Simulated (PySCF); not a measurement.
# doublet SiH4S+: levels of theory compared

We compute a comparison of 3 runs (U-r2SCAN/STO-6G, UM06-2X/STO-6G, USVWN5/STO-6G) of doublet SiH4S+. Input form: a Python script.

The calculation is run with PySCF 2.14.0.

6 further runs of the same task are left out: 6 set aside as unsound or not needed.

## 1. The structure to begin with

SiH4S+: 6 atoms, total charge +1, spin state doublet. As SMILES of the parent species, `[H][Si]([H])([H])S`. The coordinates come from a GFN2-xTB relaxation. That shape belongs to the parent species and isn't relaxed for this state.

Bond lengths: Si1–S2 2.147 Å, S2–H3 1.325 Å, Si1–H4 1.452 Å, Si1–H5 1.457 Å, Si1–H6 1.458 Å. Angles: Si1–S2–H3 97.0°, S2–Si1–H4 103.2°, S2–Si1–H5 107.7°, S2–Si1–H6 107.7°, H4–Si1–H5 113.2°, H4–Si1–H6 113.1°, H5–Si1–H6 111.3°.

## 2. A single-point energy at U-r2SCAN/STO-6G (run 1)

File job.py:

```python
from pyscf import gto, dft

mol = gto.M(
    atom='''
Si   0.201210  -0.014540  -0.544580
S    0.253720   0.019820   1.601470
H   -1.056810   0.059910   1.795240
H    1.606010  -0.020690  -0.909950
H   -0.503230   1.180600  -0.990160
H   -0.500900  -1.225100  -0.952020
''',
    spin=1,
    charge=1,
    max_memory=1860,
    verbose=3,
    basis='sto-6g',
)

mf = dft.UKS(mol)
mf.xc = 'r2scan'
mf.conv_tol = 1e-10
mf.grids.level = 5
mf.kernel()
if not mf.converged:
    mf = mf.newton().run(mf.mo_coeff, mf.mo_occ)

energy = mf.e_tot
print('Final energy', energy)
```

Command:

```sh
OMP_NUM_THREADS=1 python job.py
```

Output:

```text
WARN: HOMO -0.256506405915657 >= LUMO -0.256506405915658

converged SCF energy = -687.358010182344  <S^2> = 0.75309803  2S+1 = 2.0030956
Final energy -687.3580101823442
```

Wall time 9.9 s (1 thread of Intel Xeon 6975P-C (Granite Rapids), shared host); peak memory 0.23 GiB.

## 3. The energy at UM06-2X/STO-6G (run 2)

File job.py:

```python
from pyscf import gto, dft

mol = gto.M(
    atom=[
    ('Si', (0.201210, -0.014540, -0.544580)),
    ('S', (0.253720, 0.019820, 1.601470)),
    ('H', (-1.056810, 0.059910, 1.795240)),
    ('H', (1.606010, -0.020690, -0.909950)),
    ('H', (-0.503230, 1.180600, -0.990160)),
    ('H', (-0.500900, -1.225100, -0.952020)),
],
    max_memory=1860,
    charge=1,
    basis='sto-6g',
    verbose=3,
    spin=1,
)

mf = dft.UKS(mol)
mf.xc = 'm06-2x'
mf.conv_tol = 1e-10
mf.grids.level = 5
mf.kernel()
if not mf.converged:
    mf = mf.newton().run(mf.mo_coeff, mf.mo_occ)

energy = mf.e_tot
print('Final energy', energy)
```

Command:

```sh
OMP_NUM_THREADS=1 python job.py
```

Output:

```text
WARN: HOMO -0.272571910034513 >= LUMO -0.272571910034514

converged SCF energy = -687.304659994132  <S^2> = 0.75231923  2S+1 = 2.0023179
Final energy -687.3046599941317
```

It took 9 s on 1 thread of Intel Xeon 6975P-C (Granite Rapids), shared host; peak memory 0.23 GiB.

## 4. The energy at USVWN5/STO-6G (run 3)

File calc.py:

```python
from pyscf import gto, dft

mol = gto.M(
    atom='''
Si     0.201210    -0.014540    -0.544580
S      0.253720     0.019820     1.601470
H     -1.056810     0.059910     1.795240
H      1.606010    -0.020690    -0.909950
H     -0.503230     1.180600    -0.990160
H     -0.500900    -1.225100    -0.952020
''',
    basis='sto-6g',
    spin=1,
    max_memory=1860,
    charge=1,
    verbose=4,
)

mf = dft.UKS(mol, xc='svwn')
mf.grids.level = 5
mf.conv_tol = 1e-10
mf.kernel()
if not mf.converged:
    mf = mf.newton().run(mf.mo_coeff, mf.mo_occ)

energy = mf.e_tot
print('Final energy', energy)
```

Command:

```sh
OMP_NUM_THREADS=1 python calc.py
```

Output:

```text
PySCF version 2.14.0

[... 98 lines left out ...]
converged SCF energy = -684.72176584235  <S^2> = 0.75118792  2S+1 = 2.0011876
Final energy -684.7217658423504
```

Run time: 3.9 s. Hardware: 1 thread of Intel Xeon 6975P-C (Granite Rapids), shared host; peak memory 0.14 GiB.

## 5. The series

```tsv
run	level	energy (Eh)	HOMO energy (eV)	LUMO energy (eV)	⟨S²⟩	wall time
1	U-r2SCAN/STO-6G	-687.358010	-13.53	-11.07	0.753	9.9 s
2	UM06-2X/STO-6G	-687.304660	-15.72	-9.06	0.752	9 s
3	USVWN5/STO-6G	-684.721766	-12.80	-11.48	0.751	3.9 s
```

## 6. Results

```
                                 quantity          value
                      run 3: total energy  -684.72177 Eh
run 3: HOMO energy (highest over α and β)      -12.80 eV
 run 3: LUMO energy (lowest over α and β)      -11.48 eV
                              run 3: ⟨S²⟩          0.751
```

In words: Totals of different functionals can't be ranked against each other. In runs 1, 2, 3 the basis is minimal, so the values are rough. All runs together took 23 s, the longest 9.9 s.
